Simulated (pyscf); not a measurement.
Single points on ωB97X-D3(BJ)/def2-SVP structures (PySCF, gas phase).

Task: For the elementary gas-phase step O=Sn(OH)–OH + hydrogen (H₂) → O=SnH–OH + water (H₂O) (singlet surface; O–Sn, H–H broken, H–Sn, H–O formed), what barrier and reaction energy does B3LYP-D3(BJ)/def2-TZVP give, measured from the separated reactants?

Result: ΔE‡ = 23.0 kcal/mol, ΔE = +2.0 kcal/mol. ωB97M-D3(BJ)/def2-TZVP gives 23.1 kcal/mol and +0.6 kcal/mol. Zero-point energy shifts the barrier by +2.1 kcal/mol. It is a four-centre exchange, with an imaginary mode of 1383i cm⁻¹. On the product side the descent ends in an adduct with a O–Sn contact, 16.4 kcal/mol under the separated species and 37.2 kcal/mol under the saddle at ωB97X-D3(BJ)/def2-TZVP. What is counted as broken (O–Sn) persists as a longer contact in the product adduct; parting that adduct is a step of its own. At the saddle there is also a short H–Sn contact that neither side keeps. O=SnH–OH lies 65.7 kcal/mol over its isomer HO–Sn:–OH [singlet] (electronic energy, ωB97M-D3(BJ)/def2-TZVP). This is the saddle that the search found; another between the same sides may lie lower. Elements past Kr carry the def2 core potentials, without spin-orbit coupling.
